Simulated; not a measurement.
Atom: magnesium atom, Mg, charge 0, multiplicity 1.

Parts of the frozen-core correlation energy in def2-TZVPP (unnamed code hartree). Frozen orbitals: 5; correlated occupied orbitals by spin: 1 and 1; virtual: 26 and 26. No spin-orbit coupling. No relativistic terms.

```
term                            value
-------------------------  ----------
reference (HF)             -199.60663
MP2 opposite-spin            -0.02171
MP2 same-spin                 0.00000
CCSD correlation             -0.03272
(T)                           0.00000
T1 diagnostic                   0.013
largest doubles amplitude       0.132
```
